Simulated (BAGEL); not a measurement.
**CH2N2 (methanediimine): PBE0/def2-TZVP (density fitting with cc-pvqz-jkfit)**

Aim: the energy change on altering one bond length of CH2N2 (methanediimine) at PBE0/def2-TZVP (density fitting with cc-pvqz-jkfit), from 2 runs. 

Program for the calculation: BAGEL 1.2.2.

1 further run of the same task is left out (set aside as unsound or not needed).

## 1. Starting point

CH2N2: 5 atoms, total charge 0, spin state singlet. As SMILES, `N=C=N`. Geometry: relaxed at PBE0-D4/def2-TZVP.

Bond lengths: N1–C2 1.217 Å, C2–N3 1.217 Å, N1–H4 1.010 Å, N3–H5 1.010 Å. Angles: N1–C2–N3 171.2°, C2–N1–H4 119.5°, C2–N3–H5 119.5°.

## 2. The energy at PBE0/def2-TZVP (density fitting with cc-pvqz-jkfit)

job.json

```json
{ "bagel" : [

{
  "title" : "molecule",
  "basis" : "def2-tzvp.json",
  "df_basis" : "cc-pvqz-jkfit",
  "angstrom" : true,
  "geometry" : [
    { "atom" : "N", "xyz" : [   -1.223010,   -0.197100,   -0.034990 ] },
    { "atom" : "C", "xyz" : [   -0.008090,   -0.139620,   -0.075660 ] },
    { "atom" : "N", "xyz" : [    1.197320,   -0.245880,   -0.204970 ] },
    { "atom" : "H", "xyz" : [   -1.767940,    0.622550,   -0.262140 ] },
    { "atom" : "H", "xyz" : [    1.801730,   -0.039940,    0.577760 ] }
  ]
},
{
  "title" : "ks",
  "xc_func" : "pbe0"
},
{
  "title" : "print",
  "file" : "orbitals.molden",
  "orbitals" : true
}

]}
```

The basis set def2-TZVP is read from a file made from the Basis Set Exchange's data (not shown).

Started as:

```console
BAGEL_NUM_THREADS=1 BAGEL job.json > job.out
```

The program printed:

```text
* using 1 threads per process

  ===============================================================
  ===============================================================

  *** Geometry ***

  { "atom" : "N", "xyz" : [     -2.311154,     -0.372465,     -0.066122 ] },
  { "atom" : "C", "xyz" : [     -0.015288,     -0.263844,     -0.142977 ] },
  { "atom" : "N", "xyz" : [      2.262607,     -0.464646,     -0.387337 ] },
  { "atom" : "H", "xyz" : [     -3.340922,      1.176449,     -0.495373 ] },
  { "atom" : "H", "xyz" : [      3.404776,     -0.075476,      1.091808 ] },

  Number of auxiliary basis functions:      420

  Since a DF basis is specified, we compute 2- and 3-index integrals:
    o Being stored without compression. Storage requirement is 0.037 GB

  Number of basis functions:      105
  Number of electrons      :       22

    * METHOD: MOLECULE                             0.18

  *** Kohn-Sham DFT ***

    * Removing 7491 points whose weight is below 1.00e-10
    * Grid points: 67039

  === Nuclear Repulsion ===
    60.3799603032

       - DIIS with orbital gradients will be used.

  === KS iteration (pbe0 / def2-tzvp.json) ===
      0       -127.38572456          0.17232782           0.19
      1       -128.82328473          0.13554658           0.20
      2       -136.19848675          0.17371939           0.21
      3       -145.85025876          0.09300952           0.22
      4       -147.30432294          0.06855611           0.21
      5       -148.36598011          0.03343204           0.20
      6       -148.61030954          0.01467749           0.19
      7       -148.67107528          0.00265175           0.19
      8       -148.67159465          0.00202393           0.19
      9       -148.67277593          0.00045580           0.19
     10       -148.67283565          0.00002072           0.20
     11       -148.67283572          0.00001942           0.19
     12       -148.67283582          0.00000168           0.20
     13       -148.67283582          0.00000050           0.20
     14       -148.67283582          0.00000030           0.19
     15       -148.67283582          0.00000033           0.20
     16       -148.67283582          0.00000004           0.19
     17       -148.67283582          0.00000001           0.19
     18       -148.67283582          0.00000001           0.20
    * SCF iteration converged.

    * Permanent dipole moment:
           (   -0.041530,    -0.717489,    -0.388624) a.u.

    * METHOD: KS                                   3.99

    * METHOD: PRINT                                0.03

  ===============================================================
```

Wall time 4.5 s (1 thread of Arm Neoverse V1, shared host); peak memory 0.33 GiB.

## 3. The distorted shape, same level

input.json

```json
{ "bagel": [

{
  "title": "molecule",
  "basis": "def2-tzvp.json",
  "df_basis": "cc-pvqz-jkfit",
  "angstrom": true,
  "geometry": [
    { "atom": "N", "xyz": [      -0.787089,      -0.852786,       0.146720 ] },
    { "atom": "C", "xyz": [       0.427831,      -0.795306,       0.106050 ] },
    { "atom": "N", "xyz": [       1.633241,      -0.901566,      -0.023260 ] },
    { "atom": "H", "xyz": [      -1.767940,       0.622550,      -0.262140 ] },
    { "atom": "H", "xyz": [       2.237651,      -0.695626,       0.759470 ] }
  ]
},

{
  "title": "ks",
  "xc_func": "pbe0"
},

{
  "title": "print",
  "file": "orbitals.molden",
  "orbitals": true
}

]}
```

The basis set def2-TZVP is read from a file made from the Basis Set Exchange's data (not shown).

Started as:

```console
BAGEL_NUM_THREADS=1 BAGEL input.json > input.out
```

The program printed:

```text
* using 1 threads per process

  ===============================================================
  ===============================================================

  *** Geometry ***

  { "atom" : "N", "xyz" : [     -1.487383,     -1.611532,      0.277261 ] },
  { "atom" : "C", "xyz" : [      0.808483,     -1.502911,      0.200405 ] },
  { "atom" : "N", "xyz" : [      3.086378,     -1.703713,     -0.043955 ] },
  { "atom" : "H", "xyz" : [     -3.340922,      1.176449,     -0.495373 ] },
  { "atom" : "H", "xyz" : [      4.228548,     -1.314543,      1.435190 ] },

  Number of auxiliary basis functions:      420

  Since a DF basis is specified, we compute 2- and 3-index integrals:
    o Being stored without compression. Storage requirement is 0.037 GB

  Number of basis functions:      105
  Number of electrons      :       22

    * METHOD: MOLECULE                             0.18

  *** Kohn-Sham DFT ***

    * Removing 6756 points whose weight is below 1.00e-10
    * Grid points: 67774

  === Nuclear Repulsion ===
    58.0784200791

       - DIIS with orbital gradients will be used.

  === KS iteration (pbe0 / def2-tzvp.json) ===
      0       -125.91314318          0.17259603           0.20
      1       -125.55780538          0.13046411           0.20
      2       -125.61602939          0.18486370           0.20
      3       -145.52086566          0.08425479           0.20
      4       -145.20549241          0.09563526           0.20
      5       -146.96244147          0.06811258           0.20
      6       -146.96063235          0.06914034           0.21
      7       -147.73769735          0.04058502           0.20
      8       -148.42800984          0.01320112           0.21
      9       -148.52607236          0.00434497           0.20
     10       -148.53496420          0.00104992           0.20
     11       -148.53517233          0.00063009           0.21
     12       -148.53530485          0.00025774           0.19
     13       -148.53532167          0.00007564           0.20
     14       -148.53532414          0.00000759           0.20
     15       -148.53532416          0.00000353           0.20
     16       -148.53532416          0.00000088           0.20
     17       -148.53532417          0.00000076           0.20
     18       -148.53532417          0.00000033           0.20
     19       -148.53532417          0.00000015           0.20
     20       -148.53532417          0.00000009           0.20
     21       -148.53532417          0.00000002           0.20
     22       -148.53532417          0.00000001           0.20
    * SCF iteration converged.

    * Permanent dipole moment:
           (   -0.208588,    -0.753717,    -0.371602) a.u.

    * METHOD: KS                                   4.84

    * METHOD: PRINT                                0.03

  ===============================================================
```

Run time: 5.4 s. Hardware: 1 thread of Arm Neoverse V1, shared host; peak memory 0.33 GiB.

## 4. Results

Level: PBE0/def2-TZVP (density fitting with cc-pvqz-jkfit).

| quantity | value |
| --- | --- |
| first shape: total energy | -148.67284 Eh |
| first shape: dipole moment | 2.08 D |
| first shape: HOMO energy | -8.28 eV |
| first shape: LUMO energy | 0.69 eV |
| first shape: HOMO–LUMO gap | 8.96 eV |
| distorted shape: total energy | -148.53532 Eh |
| distorted shape: dipole moment | 2.20 D |
| distorted shape: HOMO energy | -8.09 eV |
| distorted shape: LUMO energy | -3.92 eV |
| distorted shape: HOMO–LUMO gap | 4.18 eV |
| energy change with the N1–H4 bond stretched from 1.010 to 1.818 Å | 3.742 eV |

In words: With the N1–H4 bond stretched from 1.010 to 1.818 Å the energy rises by 3.74 eV (86 kcal/mol). A restricted reference can't describe the breaking bond well at this length.
